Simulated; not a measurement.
Input: A basis named .json is the Basis Set Exchange file of that set.

Input:
```yaml
crystal:
  periodic: [false, false, false]
  atoms:
    - {symbol: Si, position_ang: [-0.00000000, 0.00000000, -0.00000000]}
    - {symbol: F, position_ang: [0.90266225, 0.93537042, 0.87570553]}
    - {symbol: F, position_ang: [-0.88062488, -0.89967856, 0.93362490]}
    - {symbol: F, position_ang: [-0.92886782, 0.87391074, -0.91107724]}
    - {symbol: F, position_ang: [0.90683044, -0.90960260, -0.89825319]}
basis:
  gaussian:
    orbitals: def2-QZVPP.json
hamiltonian:
  xc: {name: PBE0}
```

Task: Which total energy does the run end on?

Result: -688.87037 Eh (PBE0/def2-QZVPP). The basis has 298 functions.
